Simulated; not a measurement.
**Structure optimisation: protactinium, body-centred tetragonal**

Method: DFT, BLYP, plane waves (420 eV) with PAW, scalar-relativistic. (PAW data from PBE, frozen cores regenerated.)

k-point mesh 13×13×11, Fermi-Dirac smearing 0.1 eV, no spin polarisation. The volume is held at 97.5 % of the element's usual volume; shape and atoms relax.

Starting structure:

```
Pa
1.0
    -1.94596    1.94596    1.60536
     1.94596   -1.94596    1.60536
     1.94596    1.94596   -1.60536
Pa
1
Cartesian
  0.0000 0.0000 0.0000
```

What cell and pressure does it end with?

C2/m (spin ignored) with a = 3.911 Å, c = 3.180 Å (c/a = 0.813), at 10.8 GPa.

How much energy does the relaxation gain?

2.0 meV per atom.

Path of the relaxation (the plane waves are chosen anew near the end, which can shift the energy a little):

```csv
step,E − E(final) (meV/atom),V (Å³/atom),P (GPa),max force (eV/Å)
0,1.98,24.317,10.81,0.000
1,1.60,24.317,10.90,0.000
2,-0.01,24.317,10.85,0.000
3,0.00,24.317,10.85,0.000
```

The k-point mesh keeps fewer symmetry operations than the starting structure has, so the cell can leave it.

The BLYP relaxation behind this took 7.2 s on 4 threads (processor not recorded). The program was a development build.
